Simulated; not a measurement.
in.yaml

```yaml
crystal:
  periodic: [false, false, false]
  atoms:
    - {symbol: S, position_ang: [0.000000, -0.064705, 0.000000]}
    - {symbol: H, position_ang: [0.000000, 1.029218, -0.775972]}
    - {symbol: H, position_ang: [0.000000, 1.029215, 0.775976]}
basis:
  gaussian: {orbitals: cc-pVDZ, fitting: {mean_field: def2-universal-jkfit}}
correlation: {method: fic_nevpt4_sd, electrons: valence, active_space: {window: {electrons: 4, orbitals: 7}}}
```

```sh
$ dft run in.yaml --threads 1 --pin off --events-out ev --progress --plain --max-ram 2393MiB
```

(1) Roughly how long does this take on 1 thread of INTEL XEON PLATINUM 8581C, shared host, and how much host memory?

```
164 factors; integrals over basis functions are off by at most 3.5e-1 eV
mean field evaluation 1: about -10848.0391 eV, gradient 1.1e1 eV
mean field evaluation 2: about -10848.5063 eV, gradient 3.8e0 eV
mean field evaluation 4: about -10848.5667 eV, gradient 2.3e-1 eV
mean field -10848.56714938 eV, -398.6774893168 hartree, gradient 9.4e-7 eV, S^2 0.000000; 0 other end points of the search recorded, 0 dependent functions left out
reference -10848.56714938 eV, -398.6774893168 hartree; 9, 9 occupied and 19, 19 virtual orbitals, 164 factors
state -10850.01105765 eV, -398.7305519670 hartree
state -10850.01105765 eV, -398.7305519670 hartree; corrected -10853.23630834 eV, -398.8490777439 hartree
Total energy: -10853.23630834 eV, -398.8490777439 hartree
```

Results:

(1) 0.87 s wall and 0.17 GiB.

Hardware: one thread of Intel Xeon Platinum 8581C. The machine was shared, and the program was a development build.
